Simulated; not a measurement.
Bulk modulus B0 (GPa) of 48 elemental solids other than molecular ones, computed with PBE (plane waves, PAW) and with r²SCAN (plane waves, PAW). The set holds measured phases with no doubt noted on the run or the magnetic state but for the caveats below. 49 more of the class have both values but aren't in it, for one of these reasons: built or high-temperature cells, doubts on the run or the magnetic state, unlike cells, values of zero, layered or molecular crystals. Solids without a value at one level (not run, failed, or a magnetic order lost), or held back for tests, aren't counted.

Every twentieth of the way through the set, in order of the shift (worked out from unrounded values):

| solid | PBE | r²SCAN | shift (%) |
|---|---|---|---|
| bcc Fe | 197 | 170 | -13.5 |
| bcc Li | 13.9 | 13.1 | -6.1 |
| bcc K | 3.58 | 3.44 | -4.0 |
| bcc Na | 7.77 | 7.66 | -1.4 |
| hcp Lu | 46.4 | 46.5 | +0.1 |
| hcp Sc | 54.2 | 54.9 | +1.5 |
| bcc Nb | 169 | 173 | +2.6 |
| fcc Ca | 17.4 | 17.9 | +3.3 |
| hcp Co | 215 | 224 | +4.1 |
| hcp Ti | 112 | 117 | +4.8 |
| hcp Re | 364 | 388 | +6.6 |
| hcp Os | 397 | 427 | +7.6 |
| fcc Ir | 347 | 377 | +8.5 |
| fcc Rh | 257 | 282 | +9.7 |
| fcc Pd | 168 | 185 | +10.1 |
| fcc Ni | 197 | 218 | +10.4 |
| white tin (β-Sn) | 47.6 | 54.2 | +13.9 |
| fcc Cu | 141 | 162 | +15.4 |
| hcp Tl | 26.2 | 31.5 | +20 |
| hcp Zn | 62.5 | 75.6 | +21 |
| α-phase Ga | 48.4 | 63.4 | +31 |

The shift from PBE to r²SCAN has a median of +6.3 %, and eight in ten lie between -4.4 % and +20 %; r²SCAN is the larger in 39 of 48. Each level is at its own cell, so the shift holds the change of volume too.

The program's runs of these crystals have no spin polarisation, but for bcc Fe, hcp Co, fcc Ni. A magnetic state wasn't tried for fcc Pd, hcp Sc, bcc V, fcc Pt, hcp Ti, hcp Y, fcc Rh with meta-GGA or hybrid levels, which favour moments.

Density-functional runs with spin start from parallel moments for bcc Fe, parallel moments for hcp Co, parallel moments for fcc Ni.

Spin–orbit coupling is left out, also for the solids with elements from indium on (bcc Ta, body-centred tetragonal In, fcc Pt, hcp Os, bcc Ba, white tin (β-Sn), grey tin (α-Sn), double-hcp La, bcc W, hcp Tl and 7 more); its size isn't shown.

Each level is taken at its own relaxed cell. Caveats: the cell is over a tenth larger than the published one (another phase or state, or a fault of the published cell, is possible) (PBE: hcp Tl); the gap of the solid is closed in this run (PBE: diamond-structure Ge). The program's density-functional and Hartree–Fock values are scalar-relativistic unless marked +SOC, with PAW data made under PBE.
